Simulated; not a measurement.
1T (CdI2-type) ZrS₂

Level of theory: PBE-D3(BJ) (PAW).

Cell: relaxed at this level.

```
Item                             Value
-------------------------  -----------
interlayer binding energy  25.7 meV/Å²
layer repeat distance          5.720 Å
gap between the layers         2.799 Å
```

The result took very roughly 80 core-seconds.

The program is a first-principles code.
